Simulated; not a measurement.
# One shape, several levels: doublet AlH4

We compute a comparison of 6 runs (U-r2SCAN/3-21G, U-revPBE/6-31G, UB3LYP/6-31G, UCAM-B3LYP/3-21G, USVWN5/6-31G, RPA@PBE/3-21G) of doublet AlH4. 

Program for the calculation: unnamed code.

2 further runs of the same task are left out: 2 set aside as unsound or not needed.

## Step 1: Starting point

The species is AlH4 (5 atoms), meant as a doublet with charge 0. As SMILES of the parent species, `[AlH4-]`. Geometry: a GFN2-xTB relaxation, a rough one for these elements and not checked as a minimum. That shape belongs to the parent species and isn't relaxed for this state.

Bond lengths: Al1–H2 1.628 Å, Al1–H3 1.628 Å, Al1–H4 1.628 Å, Al1–H5 1.627 Å. Angles: H2–Al1–H3 109.4°, H2–Al1–H4 109.5°, H2–Al1–H5 109.4°, H3–Al1–H4 109.5°, H3–Al1–H5 109.4°, H4–Al1–H5 109.6°.

## Step 2: A single-point energy at U-r2SCAN/3-21G (run 1)

Contents of in.yaml:

```yaml
basis:
  gaussian:
    orbitals: 3-21G.json
crystal:
  periodic: [false, false, false]
  atoms:
    - symbol: Al
      position_ang: [-0.000020, 0.000060, -0.001080]
    - symbol: H
      position_ang: [1.443510, -0.504270, 0.556410]
    - symbol: H
      position_ang: [-1.182970, -0.604500, 0.939130]
    - symbol: H
      position_ang: [-0.203840, -0.517130, -1.530710]
    - symbol: H
      position_ang: [-0.056670, 1.625850, 0.036250]
accuracy: high
magnetization:
  spin_polarized: true
  initial_magnetization: 1
hamiltonian:
  xc: {name: r2SCAN}
```

The basis set 3-21G is read from a file made from the Basis Set Exchange's data (not shown).

On the command line:

```
dft run in.yaml --threads 1 --pin off --max-ram 2610MiB --events-out events.jsonl --progress --plain --runs-dir runs
```

Log:

```text
Warning: RAYON_NUM_THREADS=1 ignored (pool sized by the plan → 1); use --threads N
Functional definition: r2SCAN
  name "r2SCAN"
  parameter k0 = 0.174
  parameter k1 = 0.065
  parameter a1 = 4.9479
  exchange = r2scan_x(k0 = k0, k1 = k1, a1 = a1)
  correlation = r2scan_c
424 factors; integrals over basis functions are off by at most 3.4e-9 eV
mean field evaluation 1: about -6619.0045 eV, gradient 7.0e0 eV
mean field evaluation 2: about -6617.4456 eV, gradient 1.3e1 eV
mean field evaluation 4: about -6618.9297 eV, gradient 7.1e0 eV
mean field evaluation 8: about -6619.7406 eV, gradient 5.5e-2 eV
mean field evaluation 16: about -6619.7407 eV, gradient 1.6e-8 eV
mean field evaluation 32: about -6619.7400 eV, gradient 1.3e-5 eV
mean field -6619.74069305 eV, -243.2709834481 hartree, gradient 1.6e-8 eV, S^2 0.760858; 4 other end points of the search recorded, 0 dependent functions left out
reference -6619.74069641 eV, -243.2709835717 hartree; 9, 8 occupied and 12, 13 virtual orbitals, 424 factors
Total energy: -6619.74069641 eV, -243.2709835717 hartree
```

It took 9.6 s on 1 thread of Arm Neoverse V1, shared host; peak memory 0.2 GiB.

## Step 3: A single-point energy at U-revPBE/6-31G (run 2)

Contents of molecule.yaml:

```yaml
crystal:
  periodic: [false, false, false]
  atoms:
    - symbol: Al
      position_ang: [-0.000020, 0.000060, -0.001080]
    - symbol: H
      position_ang: [1.443510, -0.504270, 0.556410]
    - symbol: H
      position_ang: [-1.182970, -0.604500, 0.939130]
    - symbol: H
      position_ang: [-0.203840, -0.517130, -1.530710]
    - symbol: H
      position_ang: [-0.056670, 1.625850, 0.036250]
basis:
  gaussian: {orbitals: 6-31G}
total_charge: 0
magnetization: {spin_polarized: true, initial_magnetization: 1}
hamiltonian: {xc: {name: revPBE}}
accuracy: high
```

On the command line:

```
dft run molecule.yaml --threads 1 --pin off --max-ram 2610MiB --events-out events.jsonl --progress --plain --runs-dir runs
```

Log:

```text
Warning: RAYON_NUM_THREADS=1 ignored (pool sized by the plan → 1); use --threads N
Functional definition: revPBE
  name "revPBE"
  parameter kappa = 1.245
  parameter beta = 0.06672455060314922
  exchange = pbe_x(kappa = kappa, mu = beta*pi^2/3)
  correlation = pbe_c(beta = beta)
483 factors; integrals over basis functions are off by at most 2.7e-9 eV
mean field evaluation 1: about -6654.7813 eV, gradient 8.5e0 eV
mean field evaluation 2: about -6652.9241 eV, gradient 1.5e1 eV
mean field evaluation 4: about -6654.6692 eV, gradient 8.5e0 eV
mean field evaluation 8: about -6654.9600 eV, gradient 6.7e0 eV
mean field evaluation 16: about -6655.7778 eV, gradient 3.2e-6 eV
mean field evaluation 32: about -6655.7771 eV, gradient 5.9e-4 eV
mean field -6655.77777040 eV, -244.5953216139 hartree, gradient 4.6e-8 eV, S^2 0.753757; 4 other end points of the search recorded, 0 dependent functions left out
reference -6655.77777582 eV, -244.5953218133 hartree; 9, 8 occupied and 12, 13 virtual orbitals, 483 factors
Total energy: -6655.77777582 eV, -244.5953218133 hartree
```

Wall time 4.8 s (1 thread of Arm Neoverse V1, shared host); peak memory 0.12 GiB.

Run 3 isn't shown in full; the table further down has it.

## Step 4: The energy at UCAM-B3LYP/3-21G (run 4)

Contents of job.yaml:

```yaml
crystal:
  periodic: [false, false, false]
  atoms:
    - {symbol: Al, position_ang: [-0.000020, 0.000060, -0.001080]}
    - {symbol: H, position_ang: [1.443510, -0.504270, 0.556410]}
    - {symbol: H, position_ang: [-1.182970, -0.604500, 0.939130]}
    - {symbol: H, position_ang: [-0.203840, -0.517130, -1.530710]}
    - {symbol: H, position_ang: [-0.056670, 1.625850, 0.036250]}
basis:
  gaussian:
    orbitals: 3-21G.json
magnetization:
  spin_polarized: true
  initial_magnetization: 1
hamiltonian:
  xc: {name: CAM-B3LYP}
accuracy: high
```

The basis set 3-21G is read from a file made from the Basis Set Exchange's data (not shown).

On the command line:

```
dft run job.yaml --threads 1 --pin off --max-ram 2610MiB --events-out events.jsonl --progress --plain --runs-dir runs
```

Log:

```text
Warning: RAYON_NUM_THREADS=1 ignored (pool sized by the plan → 1); use --threads N
Functional definition: CAM-B3LYP
  name "CAM-B3LYP"
  parameter alpha = 0.19
  parameter beta = 0.46
  parameter omega = 0.33/bohr
  parameter ac = 0.81
  exchange = (1 - alpha - beta)*b88_x + beta*b88_x_sr(omega) + alpha*exact_x + beta*exact_x_lr(omega)
  correlation = (1 - ac)*vwn5_c + ac*lyp_c
424 factors; integrals over basis functions are off by at most 3.4e-9 eV
191 factors; integrals over basis functions are off by at most 2.0e-9 eV
mean field evaluation 1: about -6620.0448 eV, gradient 6.5e0 eV
mean field evaluation 2: about -6620.5220 eV, gradient 1.7e0 eV
mean field evaluation 4: about -6620.5625 eV, gradient 1.7e-1 eV
mean field evaluation 8: about -6620.5649 eV, gradient 9.8e-2 eV
mean field evaluation 16: about -6620.6261 eV, gradient 1.6e-4 eV
mean field evaluation 32: about -6620.3638 eV, gradient 3.5e0 eV
mean field -6620.62607141 eV, -243.3035205027 hartree, gradient 6.0e-8 eV, S^2 0.767610; 4 other end points of the search recorded, 0 dependent functions left out
reference -6620.62608936 eV, -243.3035211624 hartree; 9, 8 occupied and 12, 13 virtual orbitals, 424 factors
Total energy: -6620.62608936 eV, -243.3035211624 hartree
```

It took 3.3 s on 1 thread of Arm Neoverse V1, shared host; peak memory 0.12 GiB.

Run 5 isn't shown in full; the table further down has it.

## Step 5: The energy at RPA@PBE/3-21G (run 6)

Contents of in.yaml:

```yaml
basis:
  gaussian: {orbitals: 3-21G.json}
crystal:
  periodic: [false, false, false]
  atoms:
    - {symbol: Al, position_ang: [-0.000020, 0.000060, -0.001080]}
    - {symbol: H, position_ang: [1.443510, -0.504270, 0.556410]}
    - {symbol: H, position_ang: [-1.182970, -0.604500, 0.939130]}
    - {symbol: H, position_ang: [-0.203840, -0.517130, -1.530710]}
    - {symbol: H, position_ang: [-0.056670, 1.625850, 0.036250]}
magnetization: {spin_polarized: true, initial_magnetization: 1}
hamiltonian: {xc: pbe}
correlation: {method: rpa, frozen_orbitals: {Al: 5, H: 0}}
accuracy: high
```

The basis set 3-21G is read from a file made from the Basis Set Exchange's data (not shown).

On the command line:

```
dft run in.yaml --threads 1 --pin off --max-ram 2610MiB --events-out events.jsonl --progress --plain --runs-dir runs
```

Log:

```text
Warning: RAYON_NUM_THREADS=1 ignored (pool sized by the plan → 1); use --threads N
Functional definition: PBE
  name "PBE"
  parameter kappa = 0.804
[... 3 set-up lines as earlier in the session ...]
424 factors; integrals over basis functions are off by at most 3.4e-9 eV
mean field evaluation 1: about -6616.0084 eV, gradient 8.1e0 eV
mean field evaluation 2: about -6616.0030 eV, gradient 8.1e0 eV
mean field evaluation 4: about -6616.1039 eV, gradient 6.7e0 eV
mean field evaluation 8: about -6616.1040 eV, gradient 6.7e0 eV
mean field evaluation 16: about -6616.9365 eV, gradient 1.6e-8 eV
mean field evaluation 32: about -6616.9413 eV, gradient 3.4e-2 eV
mean field -6616.93646686 eV, -243.1679300365 hartree, gradient 6.3e-8 eV, S^2 0.753983; 6 other end points of the search recorded, 0 dependent functions left out
5 core orbitals not correlated: weight in the atoms' cores, before any rotation towards them, 1.000 or more for the frozen orbitals, at most 0.000 for the correlated occupied ones
reference -6604.16255454 eV, -242.6984974171 hartree; 4, 3 occupied and 12, 13 virtual orbitals, 424 factors
Total energy: -6609.11975080 eV, -242.8806710198 hartree
```

Wall time 4.8 s (1 thread of Arm Neoverse V1, shared host); peak memory 0.13 GiB.

## Step 6: Overview of the runs

```csv
run,level,frozen core orbitals,energy (Eh),⟨S²⟩,wall time
1,U-r2SCAN/3-21G,–,-243.270984,0.761,9.6 s
2,U-revPBE/6-31G,–,-244.595322,0.754,4.8 s
3,UB3LYP/6-31G,–,-244.668657,0.760,6.9 s
4,UCAM-B3LYP/3-21G,–,-243.303521,0.768,3.3 s
5,USVWN5/6-31G,–,-243.537741,0.753,2.7 s
6,RPA@PBE/3-21G,5,-242.880671,0.754,4.8 s
```

## Step 7: What came out

| quantity | value |
| --- | --- |
| run 6: total energy | -242.88067 Eh |
| run 6: RPA correlation energy (valence) | -182.2 mEh |
| run 6: ⟨S²⟩ of the reference determinant | 0.754 |

What this shows: Totals of different functionals can't be ranked against each other. All runs together took 32 s, the longest 9.6 s.
